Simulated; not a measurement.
Geometry optimisation, UKS revPBE-D4/STO-3G.

Input file:

```yaml
crystal:
  periodic: [false, false, false]
  atoms:
    - { symbol: C, position_ang: [0.0848, 0.3805, -2.1942] }
    - { symbol: "N", position_ang: [-0.9077, 0.1608, -1.6811] }
    - { symbol: H, position_ang: [1.0105, 0.5783, -2.6659] }
    - { symbol: F, position_ang: [1.0856, -0.0688, 0.6555] }
    - { symbol: C, position_ang: [-0.081, -0.2517, 1.2727] }
    - { symbol: F, position_ang: [0.1444, -0.9778, 2.3623] }
    - { symbol: F, position_ang: [-0.5407, 0.9357, 1.6488] }
    - { symbol: H, position_ang: [-0.7958, -0.757, 0.6019] }
magnetization:
  spin_polarized: true
basis:
  gaussian: { orbitals: STO-3G }
hamiltonian:
  xc: revpbe
  dispersion: d4
relax:
  f_tol: 0.02
  max_steps: 40
```

Run as:

```bash
$ dft run input.yaml --threads 1 --pin off --max-ram 2048MiB --backend cpu --events-out ev --progress --plain --runs-dir out
```

Question: Where does it end, and by what steps?

Answer: The forces met the threshold. The force dipped under the threshold on the way, but the program's further checks kept it going. Limits of this set-up: minimal basis. After 17 steps the energy has fallen by 1.109 eV; F4 moved furthest, 0.54 Å. The start is strongly strained (largest force component 9 eV/Å).

| step | energy less start (eV) | largest force component (eV/Å) | accepted |
| --- | --- | --- | --- |
| 0 | 0.0000 | 8.610 | yes |
| 1 | -0.9877 | 2.046 | yes |
| 2 | -1.0669 | 0.457 | yes |
| 3 | -1.0632 | 1.514 | no |
| 4 | -1.0774 | 0.626 | yes |
| 5 | -1.0860 | 0.293 | yes |
| 6 | -1.0913 | 0.331 | yes |
| 7 | -1.0949 | 0.134 | yes |
| 8 | -1.0977 | 0.132 | yes |
| 9 | -1.0981 | 0.399 | yes |
| 10 | -1.1034 | 0.139 | yes |
| 11 | -1.1064 | 0.061 | yes |
| 12 | -1.1056 | 0.237 | no |
| 13 | -1.1077 | 0.018 | yes |
| 14 | -1.1058 | 0.199 | no |
| 15 | -1.1083 | 0.037 | yes |
| 16 | -1.1085 | 0.028 | yes |
| 17 | -1.1087 | 0.019 | yes |

```xyz
8
Properties=species:S:1:pos:R:3
C 0.149 0.167 -1.944
N -0.993 -0.227 -1.854
H 1.160 0.527 -2.179
F 0.924 0.289 0.282
C -0.122 -0.112 1.172
F 0.339 -1.210 1.932
F -0.406 0.967 2.038
H -1.051 -0.400 0.553
```

Whether the end is a true minimum wasn't checked by a vibrational analysis.

Run time: 72 s on 1 thread of Arm Neoverse N1 (shared host), peak memory 0.14 GiB.
